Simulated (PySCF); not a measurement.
# Core-level binding energies of `C#CCC[S-]`

C4H5S (charge -1).
Numbering: `[CH:1]#[C:2][CH2:3][CH2:4][S-:5]`

Theory: delta-SCF UKS SCAN, pcX-2 on the ionised atom, pcseg-1 elsewhere, spin-free X2C (PySCF 2.14.0). Binding energies are ΔSCF values: E(core-ionised, relaxed orbitals) − E(ground state) at a fixed geometry, referred to the vacuum level.

Task: Give the core binding energies atom by atom.

Result: 
| atom(s) | bonded to | level | binding energy (eV) | above the level's lowest (eV) | count |
| --- | --- | --- | --- | --- | --- |
| S5 | C | S 1s | 2468.76 | 0.00 | 1 |
| C3 | 2 C and 2 H | C 1s | 286.83 | +0.99 | 1 |
| C4 | S, C and 2 H | C 1s | 285.86 | +0.02 | 1 |
| C1 | C (triple bond) and H | C 1s | 285.84 | 0.00 | 1 |

The listed C 1s values span 0.99 eV, from C1 (bonded to C (triple bond) and H) to C3 (bonded to 2 C and 2 H). The widest gap between neighbouring values is 0.97 eV, between 285.86 and 286.83 eV. Summing the Pauling electronegativity differences to the bonded atoms, each weighted by its formal bond order, gives -0.35 for the lowest site and -0.70 for the highest; the largest sum, -0.35, belongs to C1, 0.99 eV below the top. The smallest sum, -0.70, belongs to C3, 0.99 eV above the lowest. The values 285.84 and 285.86 eV lie too close for their order to be trusted.

Task: What is the longest wavelength that can ionise C 1s of C4 vertically?

Result: λ = hc/E = 12398.42 eV Å / 285.86 eV = 43.372 Å.

The list is incomplete; no value stands for C 1s of C2 (hole states with ⟨S²⟩ of 1 or more are left out). The unrestricted hole states depart most from a pure doublet (⟨S²⟩ = 0.75; over 0.85 named) for C 1s of C1 (0.86), which makes this value less certain. The species carries charge -1, so core ionisation leaves a neutral species. The basis sets have no added diffuse functions. One conformer (not necessarily the lowest) at the GFN2-xTB geometry, without solvent, vibrations or thermal averaging.

Hardware: one thread, Intel Xeon at 2.50 GHz (x86_64), no GPU, shared host with 64 logical CPUs at a one-minute load of 52. Cost: 1.7 min wall, 0.45 GiB resident at most.

Shape of the structure used: `[CH:1]#[C:2][CH2:3][CH2:4][S-:5]`: C2–C3–C4–S5 180°.
